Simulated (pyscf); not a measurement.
Thermochemistry of product channels of `[AsH]=[AsH]` + `[AsH3]` on the singlet surface, in kJ/mol, from ωB97M-D3(BJ)/def2-TZVP energies (ideal gas, 1 atm, RRHO with modes under 100 cm⁻¹ raised to 100, one conformer, R ln 2 for chiral ones without a mode under 150 cm⁻¹). Single points on ωB97X-D3(BJ)/def2-SVP structures (PySCF, gas phase). That of `[AsH2][AsH][AsH2]` keeps one small imaginary mode (16i cm⁻¹), so it may not be a true minimum.

| products | ΔE | ΔH(298 K) | ΔG(298 K) | ΔG(900 K) |
|---|---|---|---|---|
| `[AsH2][AsH][AsH2]` | … | -100.1 | -60.8 | … |
| `[AsH]=[As][AsH2]` + `[H][H]` | -10.8 | -14.5 | -8.5 | -3.9 |

Task: What belongs in the gaps?

Result: 
- `[AsH2][AsH][AsH2]`, ΔE: -106.7
- `[AsH2][AsH][AsH2]`, ΔG(900 K): +13.5

The channel to H₂As–AsH–AsH₂ turns unfavourable between 298 and 1200 K (ΔG from -60.8 kJ/mol to +47.7 kJ/mol).

These are energies of the channels, which say nothing of barriers. Elements up to Kr have no core potential and no relativistic terms here.
